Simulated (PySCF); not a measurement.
Consider propionaldehyde, `CCC=O` (C3H6O). Non-hydrogen atoms are numbered in `[CH3:1][CH2:2][CH:3]=[O:4]`.

Energies: ωB97X-D3(BJ)/ma-def2-TZVP (PySCF, density fitting, integration grid level 2) on PBE0-D3(BJ)/ma-def2-SVP structures. Zero-point and thermal terms (298.15 K, 1 bar) come from unscaled PBE0-D3(BJ)/ma-def2-SVP harmonic frequencies, with soft modes damped to free rotors in the entropy.

(1) What are the vertical and the adiabatic ionisation energy for forming the radical cation?

(2) Where does the unpaired spin of the relaxed radical cation sit?

(3) What oxidation potential follows in dichloromethane (IEF-PCM), given that Fc+/Fc comes at 4.70 V absolute with this functional and basis?

(4) How far is −ε(HOMO) from the vertical value by ΔSCF?

Answers

(1) 10.06 eV vertical and 9.91 eV adiabatic, the latter with zero-point energy.

(2) O4 (carbonyl oxygen) 0.76, C2 (carbon α to the carbonyl-type group) 0.15, H (on C3) 0.13 (intrinsic atomic orbital populations).

(3) In the gas phase ΔG of oxidation is 9.890 eV, and solvation is -18.0 kJ/mol for the parent and -244.8 kJ/mol for the product, so the absolute potential is 7.54 V, or 2.84 V against Fc+/Fc. Fc+/Fc in dichloromethane, 4.70 V, is ωB97X-D3(BJ)/ma-def2-TZVP on PBE0-D3(BJ)/def2-SVP structures with GFN2-xTB thermal terms. Benchmark calculations put it near 5.0 V in acetonitrile and DMSO, so it is about 0.3 V low, and the value against it can read up to that much too high. The solvent is electrostatics only, on gas-phase structures; the absolute scale refers to an electron at rest in vacuum.

(4) −ε(HOMO) = 10.00 eV, which is 0.06 eV below the ΔSCF value.

Run time: the PySCF run behind this (10 atoms in its input) took 16 min of wall time on one thread of Arm Neoverse N1, with a peak memory of 1.1 GiB. The host was shared with other jobs, which can slow a run.
